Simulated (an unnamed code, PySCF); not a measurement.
This unnamed-code input computes a CCSD(T)/cc-pVDZ energy:

Unnamed-code input:
```yaml
crystal:
  periodic: [false, false, false]
  atoms:
    - {symbol: B, position_ang: [-0.03580429, 0.45746409, -0.00863950]}
    - {symbol: F, position_ang: [1.14355334, -0.12987564, 0.01306481]}
    - {symbol: F, position_ang: [-1.10939606, -0.30654481, -0.00482273]}
    - {symbol: H, position_ang: [-0.12839400, 1.64046361, -0.03098121]}
basis:
  gaussian:
    orbitals: cc-pVDZ
magnetization: {spin_polarized: false}
correlation: {method: ccsd_t, electrons: outside_noble_gas}
```

Write an input for the same energy in PySCF and say what it gives.


```python
from pyscf import gto, scf, mp, cc as ccmod

mol = gto.M(
    atom='''
    B    -0.03580429    0.45746409   -0.00863950
    F     1.14355334   -0.12987564    0.01306481
    F    -1.10939606   -0.30654481   -0.00482273
    H    -0.12839400    1.64046361   -0.03098121
    ''',
    basis='cc-pvdz',
    charge=0,
    spin=0,
    verbose=4,
)

mf = scf.RHF(mol)
mf.conv_tol = 1e-10
mf.max_cycle = 100
mf.kernel()
mp2 = mp.MP2(mf, frozen=3).run()
cc = ccmod.CCSD(mf, frozen=3)
cc.max_cycle = 100
cc.kernel()
et = cc.ccsd_t()
print(f'E(CCSD(T)) = {cc.e_tot + et:.9f}')
```
It gives -224.74382 Eh, and the unnamed code -224.74382 Eh, a difference of 0.00 mEh.
